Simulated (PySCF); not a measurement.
# CH5N (methylamine): levels of theory compared

Aim: a comparison of 6 runs (B2PLYP/STO-6G, B3LYP/STO-6G, PBE/STO-6G, PBE0/STO-6G, SVWN5/STO-6G, UPBE0/STO-6G) of CH5N (methylamine). Input form: a Python script.

Program for the calculation: PySCF 2.14.0.

**1. Starting point**

CH5N: 7 atoms, total charge 0, spin state singlet. SMILES: `CN`. The C1–H4 distance was set to 1.639 Å, away from the relaxed value. At this shape a bond of the SMILES string is far longer than usual.

Bond lengths: C1–N2 1.453 Å, C1–H3 1.100 Å, C1–H5 1.092 Å, N2–H6 1.012 Å, N2–H7 1.012 Å. Angles: C1–N2–H6 110.6°, C1–N2–H7 110.6°, N2–C1–H3 115.4°, N2–C1–H5 109.4°, H6–N2–H7 106.7°, H3–C1–H5 107.7°. A long bond or contact: C1–H4 1.639 Å.

**2. A single-point energy at B2PLYP/STO-6G (run 1)**

The input, calc.py:

```python
from pyscf import gto, dft, mp

mol = gto.Mole()
mol.atom = '''
C     -0.547105     0.137767     0.184029
N      0.728295     0.667067     0.636029
H     -1.057705    -0.530233     0.893029
H     -0.327200    -0.690700    -1.212500
H     -1.223805     0.965467    -0.039971
H      1.374695    -0.084433     0.839029
H      0.612995     1.191967     1.493429
'''
mol.basis = 'sto-6g'
mol.verbose = 3
mol.charge = 0
mol.spin = 0
mol.max_memory = 1860
mol.build()

myscf = dft.RKS(mol, xc='0.53*HF + 0.47*B88, 0.73*LYP')
myscf.conv_tol = 1e-10
myscf.grids.level = 5
myscf.kernel()
if not myscf.converged:
    myscf = myscf.newton().run(myscf.mo_coeff, myscf.mo_occ)

pt = mp.MP2(myscf, frozen=2).run()
e_tot = myscf.e_tot + 0.27 * pt.e_corr
print('PT2 part  %.8f' % (0.27 * pt.e_corr))
print('Final energy', e_tot)
```

Command:

```sh
$ OMP_NUM_THREADS=1 python calc.py
```

The program printed:

```text
converged SCF energy = -95.2398501949798
E(RMP2) = -95.394524455799  E_corr = -0.154674260819258
E(SCS-RMP2) = -95.4130228432385  E_corr = -0.173172648258725
PT2 part  -0.04176205
Final energy -95.28161224540098
```

Run time: 5.4 s. Hardware: 1 thread of Arm Neoverse N1, shared host; peak memory 0.19 GiB.

**3. A single-point energy at B3LYP/STO-6G (run 2)**

The input, geometry.xyz:

```xyz
7

C     -0.547105     0.137767     0.184029
N      0.728295     0.667067     0.636029
H     -1.057705    -0.530233     0.893029
H     -0.327200    -0.690700    -1.212500
H     -1.223805     0.965467    -0.039971
H      1.374695    -0.084433     0.839029
H      0.612995     1.191967     1.493429
```

The input, input.py:

```python
from pyscf import gto, dft

mol = gto.Mole()
mol.atom = 'geometry.xyz'
mol.basis = 'sto-6g'
mol.max_memory = 1860
mol.verbose = 4
mol.build()

ks = dft.RKS(mol)
ks.xc = 'b3lyp'
ks.grids.level = 5
ks.conv_tol = 1e-10
ks.kernel()
if not ks.converged:
    ks = ks.newton().run(ks.mo_coeff, ks.mo_occ)

etot = ks.e_tot
print('E = %.10f Eh' % etot)
```

Command:

```sh
$ OMP_NUM_THREADS=1 python input.py
```

The program printed:

```text
PySCF version 2.14.0

[... 71 lines left out ...]
converged SCF energy = -95.4604796771948
E = -95.4604796772 Eh
```

Run time: 5.7 s. Hardware: 1 thread of Arm Neoverse N1, shared host; peak memory 0.19 GiB.

Runs 3 to 4 aren't shown in full; the table further down has their settings and results.

**4. The energy at SVWN5/STO-6G (run 5)**

The input, calc.py:

```python
from pyscf import gto, dft

system = gto.M(
    atom='''
C     -1.033879     0.260342     0.347764
N      1.376278     1.260574     1.201921
H     -1.998773    -1.001995     1.687580
H     -0.618318    -1.305234    -2.291293
H     -2.312656     1.824468    -0.075534
H      2.597797    -0.159555     1.585535
H      1.158393     2.252491     2.822172
''',
    max_memory=1860,
    charge=0,
    spin=0,
    basis='sto-6g',
    unit='bohr',
    verbose=4,
)

mf = dft.RKS(system)
mf.xc = 'svwn'
mf.conv_tol = 1e-10
mf.grids.level = 5
mf.kernel()
if not mf.converged:
    mf = mf.newton().run(mf.mo_coeff, mf.mo_occ)

e_final = mf.e_tot
print('Final energy', e_final)
```

Command:

```sh
$ OMP_NUM_THREADS=1 python calc.py
```

The program printed:

```text
PySCF version 2.14.0

[... 75 lines left out ...]
converged SCF energy = -94.5852315462338
Final energy -94.58523154623383
```

Run time: 4.5 s. Hardware: 1 thread of Arm Neoverse N1, shared host; peak memory 0.14 GiB.

**5. A single-point energy at UPBE0/STO-6G (run 6)**

The input, job.py:

```python
from pyscf import gto, dft

mol = gto.M(
    atom='''
C     -0.547105     0.137767     0.184029
N      0.728295     0.667067     0.636029
H     -1.057705    -0.530233     0.893029
H     -0.327200    -0.690700    -1.212500
H     -1.223805     0.965467    -0.039971
H      1.374695    -0.084433     0.839029
H      0.612995     1.191967     1.493429
''',
    basis='sto-6g',
    verbose=3,
    spin=0,
    max_memory=1860,
)

mf = dft.UKS(mol)
mf.xc = 'pbe0'
mf.conv_tol = 1e-10
mf.grids.level = 5
mf.kernel()
if not mf.converged:
    mf = mf.newton().run(mf.mo_coeff, mf.mo_occ)
for _ in range(3):
    mo, _, stable, _ = mf.stability(return_status=True)
    if stable:
        break
    mf.kernel(mf.make_rdm1(mo, mf.mo_occ))

energy = mf.e_tot
print(f'total energy: {energy:.8f} hartree')
```

Command:

```sh
$ OMP_NUM_THREADS=1 python job.py
```

The program printed:

```text
converged SCF energy = -95.3476545209381  <S^2> = 5.0093263e-13  2S+1 = 1
<class 'pyscf.dft.uks.UKS'> wavefunction is stable in the internal stability analysis
total energy: -95.34765452 hartree
```

It took 26 s on 1 thread of Arm Neoverse N1, shared host; peak memory 0.4 GiB.

**6. Overview of the runs**

```csv
run,level,frozen core orbitals,follow instability,energy (Eh),dipole moment (D),HOMO energy (eV),LUMO energy (eV),wall time
1,B2PLYP/STO-6G,2,–,-95.281612,1.64,-5.87,5.59,5.4 s
2,B3LYP/STO-6G,–,–,-95.460480,1.65,-3.84,3.43,5.7 s
3,PBE/STO-6G,–,–,-95.331854,1.65,-2.26,2.59,5.7 s
4,PBE0/STO-6G,–,–,-95.347655,1.64,-4.07,3.89,5.4 s
5,SVWN5/STO-6G,–,–,-94.585232,1.65,-1.98,2.88,4.5 s
6,UPBE0/STO-6G,–,yes,-95.347655,1.64,-4.07,3.89,26 s
```

**7. Outcome**

| quantity | value |
| --- | --- |
| run 6: total energy | -95.34765 Eh |
| run 6: dipole moment | 1.64 D |
| run 6: HOMO energy | -4.07 eV |
| run 6: LUMO energy | 3.89 eV |
| run 6: HOMO–LUMO gap | 7.95 eV |

The dipole moment (its size) runs from 1.64 D (PBE0/STO-6G) to 1.65 D (PBE/STO-6G). The HOMO–LUMO gap runs from 4.84 eV (PBE/STO-6G) to 11.46 eV (B2PLYP/STO-6G). A double hybrid's value is that of its SCF part. Totals of different functionals can't be ranked against each other. In runs 1, 2, 3, 4, 5, 6 the basis is minimal, so the values are rough. All runs together took 53 s, the longest 26 s.
